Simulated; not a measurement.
in.yaml

```yaml
crystal:
  periodic: [false, false, false]
  atoms:
    - {symbol: Mg, position_ang: [0.000000, 0.000000, 1.033278]}
    - {symbol: Mg, position_ang: [0.000000, 0.000000, -6.166643]}
    - {symbol: H, position_ang: [0.000000, 0.000000, 5.133365]}
basis:
  gaussian: {orbitals: cc-pVDZ}
magnetization: {spin_polarized: true, initial_magnetization: 1}
hamiltonian: {xc: hf}
accuracy: high
output: {orbitals: {seedname: orbitals}}
```

```sh
$ dft run in.yaml --threads 1 --pin off --events-out ev --progress --plain --max-ram 2393MiB
```

Output:

```
731 factors; integrals over basis functions are off by at most 2.9e-9 eV
mean field evaluation 1: about -10876.0933 eV, gradient 4.2e0 eV
mean field evaluation 2: about -10876.0973 eV, gradient 4.2e0 eV
mean field evaluation 4: about -10876.8143 eV, gradient 2.9e-1 eV
mean field evaluation 8: about -10876.8179 eV, gradient 7.0e-3 eV
mean field evaluation 16: about -10876.8179 eV, gradient 3.5e-8 eV
mean field evaluation 32: about -10876.8036 eV, gradient 1.7e-1 eV
mean field evaluation 64: about -10876.7593 eV, gradient 4.4e-1 eV
mean field evaluation 96: about -10876.8030 eV, gradient 1.8e-1 eV
mean field evaluation 128: about -10876.7737 eV, gradient 4.5e-1 eV
mean field evaluation 160: about -10863.0741 eV, gradient 1.2e1 eV
mean field evaluation 192: about -10867.7944 eV, gradient 6.6e0 eV
mean field -10876.81794533 eV, -399.7156869188 hartree, gradient 3.5e-8 eV, S^2 0.757157; 0 other end points of the search recorded, 0 dependent functions left out
reference -10876.81794533 eV, -399.7156869188 hartree; 13, 12 occupied and 28, 29 virtual orbitals, 731 factors
Total energy: -10876.81794533 eV, -399.7156869188 hartree
```

Ran on 1 thread of Arm Neoverse V1, shared host: 1.3 s wall, 0.2 GiB peak host memory.
